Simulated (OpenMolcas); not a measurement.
**doublet AlH+ at 3 levels**

We compute a comparison of 3 runs (UPBE/6-311G, USVWN5/6-311G, ROCCSD(T)/6-311G) of doublet AlH+. 

The results are computed with OpenMolcas 26.06.

1 further run of the same task is left out (set aside as unsound or not needed).

## Step 1: The molecule

The species is AlH+ (2 atoms), meant as a doublet with charge +1. SMILES of the parent species: `[AlH]`. Geometry: a GFN2-xTB relaxation, a rough one for these elements and not checked as a minimum. That shape belongs to the parent species and isn't relaxed for this state.

Bond lengths: Al1–H2 1.613 Å.

## Step 2: A single-point energy at UPBE/6-311G (run 1)

geom.xyz reads:

```xyz
2

Al     0.000000     0.000000     0.000000
H      0.000000     0.000000     1.613470
```

job.input reads:

```
* AlH Kohn-Sham DFT
>>> EXPORT MOLCAS_PRINT=2

&GATEWAY
  BasLib=$CurrDir
  Coord=geom.xyz
  Basis=6-311G
  Group=NoSym

&SEWARD
  GridInput
  Grid=UltraFine
  End of Grid

&SCF
  UHF
  Charge=1
  Spin=2
  KSDFT=PBE
  Thresholds=1e-10 1e-07 1e-07 1e-05
  PrOrbitals=1 1
```

The basis set 6-311G is read from a file made from the Basis Set Exchange's data (not shown).

Launch:

```console
$ export MOLCAS_MEM=1860
$ pymolcas job.input > job.log
```

The log of the run:

```text
--- Start Module: gateway ---
[...]
--- Stop Module: gateway /rc=_RC_ALL_IS_WELL_ ---
--- Start Module: seward ---
[...]
      Basis functions           24
--- Stop Module: seward /rc=_RC_ALL_IS_WELL_ ---
--- Start Module: scf ---
[...]
       Convergence after  14 Iterations
[...]
::    Total KS-DFT energy                            -242.5317048920
[...]
      Total spin, S                                     0.5026426701
[...]
      Total electronic charge=   13.000000
      Total            charge=    1.000000
[...]
      Dipole Moment (debye):
      Origin of the operator (angstrom)=    0.0000    0.0000    0.0581
                   X= -1.9363E-16               Y= -5.4628E-16               Z= -2.5993E-01           Total=  2.5993E-01
      Center of Charge (angstrom)
[...]
--- Stop Module: scf /rc=_RC_ALL_IS_WELL_ ---
[...]
```

Run time: 4.5 s. Hardware: 1 thread of Arm Neoverse V1, shared host; peak memory 0.37 GiB.

## Step 3: The energy at USVWN5/6-311G (run 2)

geom.xyz is that of step 2.

job.inp reads:

```
* AlH Kohn-Sham DFT

&GATEWAY
  BasLib = $CurrDir
  Coord = geom.xyz
  Basis = 6-311G
  Group = NoSym

&SEWARD
  GridInput
  Grid=UltraFine
  End of Grid

&SCF
  UHF
  Charge = 1
  Spin = 2
  KSDFT = SVWN5
  Thresholds = 1e-10 1e-07 1e-07 1e-05
  PrOrbitals = 1 1
```

The basis set 6-311G is read from a file made from the Basis Set Exchange's data (not shown).

Launch:

```console
$ export MOLCAS_MEM=1860
$ pymolcas job.inp > job.log
```

The log of the run:

```text
--- Start Module: gateway ---
[...]
--- Stop Module: gateway /rc=_RC_ALL_IS_WELL_ ---
--- Start Module: seward ---
[...]
      Basis functions           24
--- Stop Module: seward /rc=_RC_ALL_IS_WELL_ ---
--- Start Module: scf ---
[...]
       Convergence after  15 Iterations
[...]
::    Total KS-DFT energy                            -241.6045397703
[...]
      Total spin, S                                     0.5014284973
[...]
      Total electronic charge=   13.000000
      Total            charge=    1.000000
[...]
      Dipole Moment (debye):
      Origin of the operator (angstrom)=    0.0000    0.0000    0.0581
                   X= -2.6897E-15               Y= -4.0092E-16               Z= -1.8559E-01           Total=  1.8559E-01
      Center of Charge (angstrom)
[...]
--- Stop Module: scf /rc=_RC_ALL_IS_WELL_ ---
[...]
```

It took 3.9 s on 1 thread of Arm Neoverse V1, shared host; peak memory 0.37 GiB.

## Step 4: A single-point energy at ROCCSD(T)/6-311G (run 3)

geom.xyz is that of step 3.

job.inp reads:

```
>>> EXPORT MOLCAS_PRINT=2
&GATEWAY
BasLib
$CurrDir
Coord
geom.xyz
Basis
6-311G
Group
NoSym
&SEWARD
&SCF
UHF
Charge
1
Spin
2
Thresholds
1e-10 1e-07 1e-07 1e-05
PrOrbitals
1 1
&RASSCF
FileOrb
$Project.UnaOrb
Spin
2
Nactel
1 0 0
Inactive
6
Ras2
1
OutOrbitals
Canonical
OrbListing
Nothing
&MOTRA
JobIph
Frozen
5
&CCSDT
CCT
Triples
3
Iterations
80
Accuracy
1e-08
Extrapolation
5 4
```

The basis set 6-311G is read from a file made from the Basis Set Exchange's data (not shown).

Launch:

```console
$ export MOLCAS_MEM=1860
$ pymolcas job.inp > job.log
```

The log of the run:

```text
--- Start Module: gateway ---
[...]
--- Stop Module: gateway /rc=_RC_ALL_IS_WELL_ ---
[...]
      Basis functions           24
[...]
       Convergence after  16 Iterations
[...]
::    Total SCF energy                               -242.1820488490
[...]
      Total spin, S                                     0.5156641346
[...]
      Number of active orbitals                  1
[...]
      Spin quantum number                      0.5
[...]
      Active orbitals                            1
[...]
      Number of CSFs                             1
[...]
      Number of root(s) required                 1
[...]
      Convergence after  9 iterations
[...]
      printout of CI-coefficients larger than  0.05 for root  1
      energy=    -242.177404
      conf/sym  1     Coeff  Weight
             1  u   1.00000 1.00000
      Natural orbitals and occupation numbers for root  1
      sym 1:   1.000000
      ************************************************************************************************************************
      *                                                    Final results                                                     *
[...]
::    RASSCF root number  1 Total energy:   -242.17740416
[...]
      Total electronic charge=   13.000000
      Total            charge=    1.000000
[...]
      Dipole Moment (debye):
      Origin of the operator (angstrom)=    0.0000    0.0000    0.0581
                   X= -3.8330E-08               Y= -4.1969E-08               Z= -6.8184E-01           Total=  6.8184E-01
      Center of Charge (angstrom)
[...]
--- Start Module: motra ---
[...]
      *** WARNING: Default frozen orbitals is overwritten by user input.
      *** Default values:   2
[...]
--- Stop Module: motra /rc=_RC_ALL_IS_WELL_ ---
--- Start Module: ccsdt ---
[...]
      Convergence after                    14  Iterations
      Total energy (diff) :    -242.21306417       0.00000000
[...]
 METHOD                       : CCSD+T(CCSD)+<T3(1)WT1>+<T3(1)UT2> = CCSD(T)
[...]
       CCSD     =      -242.2130641720148
[...]
--- Stop Module: ccsdt /rc=_RC_ALL_IS_WELL_ ---
[...]
```

It took 2.5 s on 1 thread of Arm Neoverse V1, shared host; peak memory 0.37 GiB.

## Step 5: The series

```csv
run,level,integration grid,frozen core orbitals,energy (Eh),HOMO energy (eV),LUMO energy (eV),⟨S²⟩,wall time
1,UPBE/6-311G,UltraFine,–,-242.531705,-13.05,-11.27,0.755,4.5 s
2,USVWN5/6-311G,UltraFine,–,-241.604540,-12.96,-11.49,0.753,3.9 s
3,ROCCSD(T)/6-311G,–,5,-242.213645,–,–,–,2.5 s
```

## Step 6: Summary of results

```
             quantity          value
  run 3: total energy  -242.21364 Eh
run 3: (T) correction      -0.58 mEh
```

**Reading.** Totals of different functionals can't be ranked against each other. All runs together took 11 s, the longest 4.5 s.
